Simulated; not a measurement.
A barrier at the coupled-cluster level

Start structure (AlH3, closed shell), relaxed at PBE0-D4/def2-TZVP:

```csv
atom,x (Å),y (Å),z (Å)
Al1,-1.0601,0.2477,-0.8715
H2,0.5123,-0.0602,-1.3239
H3,0.5776,-0.1486,0.8755
H4,-0.0298,-0.0388,1.3200
```

The step: AlH + H₂ → AlH + H₂; bonds formed: Al1–H4, H2–H3; bonds broken: Al1–H2, H3–H4. Computed with an electronic-structure code (basis: def2-TZVPP and def2-QZVPP); correlated methods freeze the cores. Extrapolation: Hartree–Fock as exp(−7.88 √X), correlation as X^−2.97. Energies below are by CCSD(T) at an estimated basis limit (MP2 extrapolated from triple and quadruple zeta, plus CCSD(T) − MP2 in triple zeta).

(1) What are the electronic barrier and the energy of the step, from the start structure to the end structure? (Judge from chemistry; the value comes from the calculation.)

No T1 diagnostic of these runs exceeds 0.016. The restricted Hartree–Fock reference is unstable towards an unrestricted one at one or more of these structures.

## Answers

(1) Computed: Barrier 13.75 kcal/mol; step energy 0.00 kcal/mol (both ends alike: a degenerate step); reverse barrier, their difference, 13.74 kcal/mol. Barrier and step energy count from the start structure, the reverse barrier from the end structure.

The saddle point: One imaginary mode of 1227i cm⁻¹.
| pair | start (Å) | saddle (Å) | end (Å) |
| --- | --- | --- | --- |
| Al1–H4 | 2.44 | 1.80 | 1.67 |
| H2–H3 | 2.20 | 1.07 | 0.76 |
| Al1–H2 | 1.66 | 1.80 | 2.44 |
| H3–H4 | 0.76 | 1.07 | 2.20 |

Zero-point energy (harmonic, PBE0-D4): ZPE is 10.94 kcal/mol at the start and 10.62 kcal/mol at the saddle, so the barrier goes from 13.75 to 13.43 kcal/mol.

For scale, one of the runs: CCSD(T)/def2-TZVPP, 84 basis functions, launched by `dft run in.yaml --threads 2 --pin off --events-out ev --progress --plain --max-ram 4352MiB`. The run took about 0.6 s on 2 CPU threads of an Arm Neoverse V2 (shared host).
